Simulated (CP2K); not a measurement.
# UB3LYP/6-31G(d) (spherical functions) run of PO (Phosphorus monoxide), part 2 of 2

CP2K 2026.2.

### 3 The quartet

The input, gas.inp:

```
&GLOBAL
    PROJECT gas
    RUN_TYPE ENERGY
    PRINT_LEVEL MEDIUM
&END GLOBAL

&FORCE_EVAL
    METHOD QS
    &DFT
        BASIS_SET_FILE_NAME ./6_31gs.basis
        POTENTIAL_FILE_NAME POTENTIAL
        MULTIPLICITY 4
        SPIN_POLARIZED T
        ! Quickstep
        &QS
            METHOD GAPW
            EPS_DEFAULT 1.0E-10
        &END QS
        ! real-space grids
        &MGRID
            CUTOFF 280
            REL_CUTOFF 50
            NGRIDS 4
        &END MGRID
        ! cluster boundary conditions
        &POISSON
            PERIODIC NONE
            POISSON_SOLVER MULTIPOLE
        &END POISSON
        &SCF
            SCF_GUESS ATOMIC
            EPS_SCF 1.0E-07
            MAX_SCF 80
            ADDED_MOS 10
            &DIAGONALIZATION
                ALGORITHM STANDARD
            &END DIAGONALIZATION
            &MIXING
                METHOD DIRECT_P_MIXING
                ALPHA 0.4
            &END MIXING
        &END SCF
        ! exchange and correlation
        &XC
            &XC_FUNCTIONAL
                &HYB_GGA_XC_B3LYP
                &END HYB_GGA_XC_B3LYP
            &END XC_FUNCTIONAL
            ! exact exchange
            &HF
                FRACTION 0.2
                &SCREENING
                    EPS_SCHWARZ 1.0E-10
                &END SCREENING
                &MEMORY
                    MAX_MEMORY 1050
                &END MEMORY
            &END HF
        &END XC
        ! extra output
        &PRINT
            &MOMENTS
                PERIODIC F
                REFERENCE COM
                MAX_MOMENT 1
            &END MOMENTS
            &MO ON
                ENERGIES T
                OCCUPATION_NUMBERS T
                NDIGITS 6
                &EACH
                    QS_SCF 0
                &END EACH
                ADD_LAST NUMERIC
            &END MO
            &LOWDIN ON
            &END LOWDIN
            &HIRSHFELD OFF
            &END HIRSHFELD
        &END PRINT
    &END DFT
    ! structure
    &SUBSYS
        ! vacuum box
        &CELL
            ABC 7 7 8.5
            PERIODIC NONE
        &END CELL
        &COORD
            UNIT bohr
            O      0.0000000     0.0000000    -0.0178579
            P      0.0000000     0.0000000     2.7675795
        &END COORD
        &TOPOLOGY
            &CENTER_COORDINATES
            &END CENTER_COORDINATES
        &END TOPOLOGY
        &KIND O
            BASIS_SET 6-31Gs
            POTENTIAL ALL
            LEBEDEV_GRID 194
            RADIAL_GRID 100
        &END KIND
        &KIND P
            BASIS_SET 6-31Gs
            POTENTIAL ALL
            LEBEDEV_GRID 194
            RADIAL_GRID 100
        &END KIND
    &END SUBSYS
&END FORCE_EVAL
```

Run with:

```bash
$ OMP_NUM_THREADS=1 cp2k.psmp -i gas.inp -o gas.out
```

The program printed:

```text
CP2K| version string:                                       CP2K version 2026.2
 CP2K| Input file name                                                   gas.inp

 GLOBAL| Basis set file name                                      ./6_31gs.basis
 GLOBAL| Potential file name                                           POTENTIAL
 GLOBAL| Coordinate file name                                      __STD_INPUT__
 GLOBAL| Method name                                                        CP2K
 GLOBAL| Project name                                                        gas
 GLOBAL| Run type                                                         ENERGY
 GLOBAL| FFT library                                                       FFTW3
 GLOBAL| Diagonalization library                                       ScaLAPACK
 GLOBAL| Global print level                                               MEDIUM
 GLOBAL| Total number of message passing processes                             1
 GLOBAL| Number of threads for this process                                    1
 GLOBAL| CPU model name                                                  UNKNOWN

 CELL| Volume [angstrom^3]:                                           416.500000
 CELL| Vector a [angstrom]:       7.000     0.000     0.000   |a| =     7.000000
 CELL| Vector b [angstrom]:       0.000     7.000     0.000   |b| =     7.000000
 CELL| Vector c [angstrom]:       0.000     0.000     8.500   |c| =     8.500000
 CELL| Angle (b,c), alpha [degree]:                                    90.000000
 CELL| Angle (a,c), beta  [degree]:                                    90.000000
 CELL| Angle (a,b), gamma [degree]:                                    90.000000
 CELL| Numerically orthorhombic:                                             YES
 CELL| Periodicity                                                          NONE

 GENERATE|  Preliminary Number of Bonds generated:                             0
 GENERATE|  Achieved consistency in connectivity generation.

 PW_GRID| Information for grid number                                          1
 PW_GRID| Cutoff [a.u.]                                                     44.1
 PW_GRID| spherical cutoff:                                                   NO
 PW_GRID|   Bounds   1              0      49                Points:          50
 PW_GRID|   Bounds   2              0      49                Points:          50
 PW_GRID|   Bounds   3              0      49                Points:          50
 PW_GRID| Volume element (a.u.^3)  0.2249E-01     Volume (a.u.^3)      2810.6814
 PW_GRID| Grid span                                                    HALFSPACE

 DFT| Spin unrestricted (spin-polarized) Kohn-Sham calculation               UKS
 DFT| Multiplicity                                                             4
 DFT| Number of spin states                                                    2
 DFT| Charge                                                                   0
 DFT| Self-interaction correction (SIC)                                       NO
 DFT| Cutoffs: density                                              1.000000E-10
 DFT|          gradient                                             1.000000E-10
 DFT|          tau                                                  1.000000E-10
 DFT|          cutoff_smoothing_range                               0.000000E+00
 DFT| XC density smoothing                                                  NONE
 DFT| XC derivatives                                                          PW

 FUNCTIONAL| HYB_GGA_XC_B3LYP:
 FUNCTIONAL| {scale=1.000, spin-polarized}

[... 204 lines left out ...]
                  Iteration          Convergence                     Energy [au]
[... 7 lines left out ...]
 Energy components [Hartree]           Total Energy ::          -74.426129475952
                                        Band Energy ::          -40.441471006213
                                     Kinetic Energy ::           74.391652840129
                                   Potential Energy ::         -148.817782316081
[... 1 line left out ...]
                                        Core Energy ::         -103.093738775427
                                          XC Energy ::           -7.797709094177
                                     Coulomb Energy ::           36.465318393652
[... 21 lines left out ...]
                  Iteration          Convergence                     Energy [au]
[... 7 lines left out ...]
 Energy components [Hartree]           Total Energy ::         -339.895205353511
                                        Band Energy ::         -193.736301344569
                                     Kinetic Energy ::          340.239838253115
                                   Potential Energy ::         -680.135043606626
[... 1 line left out ...]
                                        Core Energy ::         -471.249278890125
                                          XC Energy ::          -21.819266094632
                                     Coulomb Energy ::          153.173339631246
[... 39 lines left out ...]
  Step     Update method      Time    Convergence         Total energy    Change
[... 1 line left out ...]
  Decoupling Energy:                                               0.0000749961
[... 2 lines left out ...]
  Decoupling Energy:                                               0.0005212312
[... 1 line left out ...]
  Decoupling Energy:                                               0.0001825131
[... 1 line left out ...]
  Decoupling Energy:                                               0.0003766013
[... 1 line left out ...]
  Decoupling Energy:                                               0.0002677516
[... 1 line left out ...]
  Decoupling Energy:                                               0.0002970730
[... 1 line left out ...]
  Decoupling Energy:                                               0.0003173986
[... 1 line left out ...]
  Decoupling Energy:                                               0.0002888754
[... 1 line left out ...]
  Decoupling Energy:                                               0.0003164087
[... 1 line left out ...]
  Decoupling Energy:                                               0.0003147008
[... 1 line left out ...]
  Decoupling Energy:                                               0.0003150556
[... 1 line left out ...]
  Decoupling Energy:                                               0.0003149516
[... 1 line left out ...]
  Decoupling Energy:                                               0.0003149886
    13 DIIS/Diag.  0.13E-05    1.2     0.00000202      -416.3660790119 -3.38E-10
  Decoupling Energy:                                               0.0003149898
    14 DIIS/Diag.  0.58E-06    1.2     0.00000036      -416.3660790119 -4.55E-12
  Decoupling Energy:                                               0.0003149885
    15 DIIS/Diag.  0.12E-06    1.2     0.00000013      -416.3660790119 -1.71E-13
  Decoupling Energy:                                               0.0003149890
    16 DIIS/Diag.  0.91E-07    1.2     0.00000004      -416.3660790119 -2.27E-13

  *** SCF run converged in    16 steps ***

  Electronic density on regular grids:        -15.6399760998        7.3600239002
  Core density on regular grids:               23.0000000000        0.0000000000
  Hard and soft densities (Lebedev):          -25.5067834897      -18.1467595757
  Total Rho_soft + Rho1_hard - Rho1_soft      -23.0000000139
  Total charge density (r-space):              -0.0000000139
  Total Rho_soft + Rho0_soft (g-space):        -0.0000001563

  Overlap energy of the core charge distribution:               0.00000085409767
  Self energy of the core charge distribution:               -220.51786010954896
  Core Hamiltonian energy:                                   -200.01878580701180
  Hartree energy:                                              36.91585778420173
  Exchange-correlation energy:                                 -8.13348572959701
  Hartree-Fock Exchange energy:                                -6.17550610037223

  GAPW| Exc from hard and soft atomic rho1:                   -17.53545283010816
  GAPW| local Eh = 1 center integrals:                         -0.90084707353441

  Total energy:                                              -416.36607901187313

 MO| ALPHA EIGENVALUES AND OCCUPATION NUMBERS
 MO|
 MO|  Index      Eigenvalue [a.u.]        Eigenvalue [eV]             Occupation
 MO|      1             -77.141102           -2099.116140               1.000000
 MO|      2             -19.210797            -522.752377               1.000000
 MO|      3              -6.622677            -180.212207               1.000000
[... 19 lines of this table left out ...]
 MO|     23               0.795245              21.639727               0.000000
 MO| Sum:                                                              13.000000
 MO| E(Fermi):           -0.208439 a.u.         -5.671909 eV
 MO| Band gap:            0.230701 a.u.          6.277699 eV

 MO| BETA EIGENVALUES AND OCCUPATION NUMBERS
 MO|
 MO|  Index      Eigenvalue [a.u.]        Eigenvalue [eV]             Occupation
 MO|      1             -77.131330           -2098.850215               1.000000
 MO|      2             -19.184034            -522.024107               1.000000
 MO|      3              -6.612142            -179.925545               1.000000
[... 16 lines of this table left out ...]
 MO|     20               0.691922              18.828148               0.000000
 MO| Sum:                                                              10.000000
 MO| E(Fermi):           -0.366920 a.u.         -9.984405 eV
 MO| Band gap:            0.089714 a.u.          2.441239 eV

  Integrated spin density:                                          3.0000000459
  Integrated absolute spin density:                                 3.0239027090
  Ideal and single determinant S**2 :                    3.750000       3.756506

 !-----------------------------------------------------------------------------!
                     Mulliken Population Analysis

 #  Atom  Element  Kind  Atomic population (alpha,beta) Net charge  Spin moment
       1     O        1         4.604919     3.734031    -0.338950     0.870888
       2     P        2         8.395081     6.265969     0.338950     2.129112
 # Total charge and spin       13.000000    10.000000     0.000000     3.000000

 !-----------------------------------------------------------------------------!

 LOWDIN POPULATION ANALYSIS

 #  Atom  Element  Kind  Atomic population (alpha,beta) Net charge  Spin moment
       1     O        1         4.615458     3.704137    -0.319595     0.911320
       2     P        2         8.384542     6.295863     0.319595     2.088680
 # Total charge and spin       13.000000    10.000000    -0.000000     3.000000

 ELECTRIC/MAGNETIC MOMENTS
  Reference Point [Bohr]              6.61404147      6.61404147      8.47531456
  Charges
    Electronic=    -23.00000000    Core=    23.00000000    Total=     0.00000000
  Dipoles are based on the traditional operator.
  Dipole moment [Debye]
    X=  0.2773127E-09 Y=  0.2772781E-09 Z=  0.1600159E+01  Total=      1.6001589

 ENERGY| Total FORCE_EVAL ( QS ) energy [hartree]           -416.366079011873126

 MEMORY| Estimated peak process memory [MiB]                                 389

 -------------------------------------------------------------------------------
 ----                             MULTIGRID INFO                            ----
 -------------------------------------------------------------------------------
 count for grid        1:           6567          cutoff [a.u.]          140.00
 count for grid        2:            574          cutoff [a.u.]           46.67
 count for grid        3:            154          cutoff [a.u.]           15.56
 count for grid        4:             25          cutoff [a.u.]            5.19
 total gridlevel count  :           7320

 -------------------------------------------------------------------------------
 -                                                                             -
 -                                T I M I N G                                  -
 -                                                                             -
 -------------------------------------------------------------------------------
 SUBROUTINE                       CALLS  ASD         SELF TIME        TOTAL TIME
                                MAXIMUM       AVERAGE  MAXIMUM  AVERAGE  MAXIMUM
 CP2K                                 1  1.0    0.008    0.008   20.093   20.093
 qs_energies                          1  2.0    0.000    0.000   19.912   19.912
 scf_env_do_scf                       1  3.0    0.000    0.000   19.795   19.795
 scf_env_do_scf_inner_loop           16  4.0    0.001    0.001   19.795   19.795
 qs_ks_update_qs_env                 16  5.0    0.000    0.000   18.610   18.610
 rebuild_ks_matrix                   16  6.0    0.000    0.000   18.610   18.610
 qs_ks_build_kohn_sham_matrix        16  7.0    0.003    0.003   18.609   18.609
 qs_vxc_create                       16  8.0    0.000    0.000   10.999   10.999
 xc_vxc_pw_create                    16  9.0    0.078    0.078   10.999   10.999
 xc_rho_set_and_dset_create          16 10.0    0.079    0.079    8.808    8.808
 xc_functional_eval                  80 10.2    0.001    0.001    8.656    8.656
 libxc_lsd_eval                      80 11.2    8.654    8.654    8.656    8.656
 fft_wrap_pw1pw2                    554 10.3    0.009    0.009    5.000    5.000
 calculate_vxc_atom                  16  8.0    0.326    0.326    4.855    4.855
 fft_wrap_pw1pw2_140                356 11.8    0.037    0.037    4.802    4.802
 -------------------------------------------------------------------------------

 -------------------------------------------------------------------------------
```

Run time: 20 s. Hardware: 1 thread of Arm Neoverse V1, shared host; peak memory 0.38 GiB.

### 4 Summary of results

What follows sums up all 2 parts.

At UB3LYP/6-31G* (spherical functions):

| quantity | value |
| --- | --- |
| doublet: total energy | -416.52619 Eh |
| doublet: dipole moment | 1.93 D |
| doublet: HOMO energy (highest over α and β) | -5.15 eV |
| doublet: LUMO energy (lowest over α and β) | -3.19 eV |
| doublet: ⟨S²⟩ | 0.752 |
| quartet: total energy | -416.36608 Eh |
| quartet: dipole moment | 1.60 D |
| quartet: HOMO energy (highest over α and β) | -5.67 eV |
| quartet: ⟨S²⟩ | 3.757 |
| vertical energy of the quartet above the doublet | 4.357 eV |

What this shows: At this shape the quartet lies 4.36 eV (420 kJ/mol) above the doublet.
